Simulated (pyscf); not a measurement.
## Substitution at S: H₃Si–S–GeH₃ + H• → H₃Si–SH + GeH₃•

Gas phase, doublet surface, charge 0. Bonds broken: S2–Ge3. Bonds formed: S2–H10. Structures and frequencies: ωB97X-D3(BJ)/def2-SVP in PySCF.

Transition state (Å):

```xyz
10

Si    -2.0495     0.7759    -0.1334
S     -0.5367    -0.2301     1.0082
Ge     0.9461    -0.4078    -0.7834
H     -3.3031     0.7519     0.6647
H     -2.2330     0.0560    -1.4247
H     -1.6511     2.1811    -0.4248
H      2.2867    -0.7901    -0.1493
H      0.4696    -1.4916    -1.7629
H      1.0454     0.9507    -1.4974
H     -1.3827     0.0340     2.4988
```

One imaginary mode, 857i cm⁻¹; descent along it reached the two sides named.

```
bond    change  reactant side (Å)  saddle  product side
------  ------  -----------------  ------  ------------
S2–Ge3  breaks              2.223   2.332           3.4
S2–H10   forms                3.4   1.734         1.348
```

Electronic energies relative to the separated reactants (kJ/mol):

```csv
level,barrier,reaction energy,reverse barrier
ωB97X-D3(BJ)/def2-TZVP,23.0,-25.1,48.1
PBE/def2-TZVP,-6.0,-51.1,45.1
r²SCAN/def2-TZVP,-7.2,-53.5,46.4
B3LYP-D3(BJ)/def2-TZVP,-2.7,-57.2,54.5
PBE0-D3(BJ)/def2-TZVP,4.9,-41.7,46.5
M06-2X/def2-TZVP,19.0,-53.5,72.5
ωB97M-D3(BJ)/def2-TZVP,19.3,-55.7,75.0
HF/def2-TZVP,71.1,-50.0,121.1
```

With ωB97M-D3(BJ)/def2-TZVP energies and thermal terms (ideal gas, 1 atm, RRHO with modes under 100 cm⁻¹ raised to 100, one conformer, R ln 2 for chiral ones without a mode under 150 cm⁻¹), in kJ/mol:

| T (K) | ΔH‡ | ΔG‡ | ΔH | ΔG |
|---|---|---|---|---|
| 298 | 18.1 | 44.9 | -48.4 | -62.0 |
| 600 | 16.7 | 72.6 | -53.5 | -73.9 |
| 900 | 15.5 | 100.8 | -58.9 | -82.9 |
| 1200 | 14.3 | 129.4 | -64.0 | -90.2 |

At PBE, r²SCAN, B3LYP-D3(BJ) this geometry lies under the reactants; that is no barrier but a single point on another level's saddle; such a level's own saddle, if it has one, lies nearer that side and is low. One saddle was located; it need not be the lowest between these sides. The angle at the attacked S is 169°. Elements up to Kr have no core potential and no relativistic terms here.
